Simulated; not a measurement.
Input:

Input:
```yaml
crystal:
  periodic: [false, false, false]
  atoms:
    - {symbol: C, position_ang: [0.76197714, 0.16421155, 0.12929809]}
    - {symbol: C, position_ang: [-0.50086338, -0.15732525, -0.14166660]}
    - {symbol: H, position_ang: [-1.56668253, -0.04131782, 0.07421100]}
basis:
  gaussian:
    orbitals: cc-pVQZ
total_charge: 1
magnetization: {spin_polarized: false}
correlation: {method: ccsd_t, electrons: outside_noble_gas}
```

**Question.** What final total energy does it print?

**Answer.** -76.03126 Eh (CCSD(T)/cc-pVQZ). This is C2H+ held to a closed-shell singlet at a fixed bent geometry; the ion's ground state is a triplet. The restricted Hartree–Fock reference used is a saddle point, and the T1 diagnostic is 0.18, so single-reference CCSD(T) is unreliable here: the restricted solution that is a minimum gives -76.00428 Eh instead. The basis has 140 functions. The run takes very roughly 50 core-seconds.
